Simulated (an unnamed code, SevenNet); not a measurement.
For chalcopyrite AgAlS₂, the machine-learned potential SevenNet-0 (trained on PBE and PBE+U data) gives:

* **lattice constant a**: 5.780 Å
* **c axis length**: 10.433 Å

**Question.** What does r²SCAN+rVV10 in the unnamed code (plane waves, PAW) give for the same quantities?

**Answer.** 
- lattice constant a: 5.708 Å (falls by 1.2 %)
- lattice parameter c: 10.293 Å (decreases by 1.3 %)

Changes are worked out from the printed values.

Unless a cell is named, each level is at its own relaxed cell (SevenNet-0 21.78, r²SCAN+rVV10 20.96 Å³/atom).

The unnamed code's density-functional and Hartree–Fock values are scalar-relativistic unless marked +SOC, with PAW data made under PBE.

The unnamed code is a quantum-chemistry and plane-wave program.
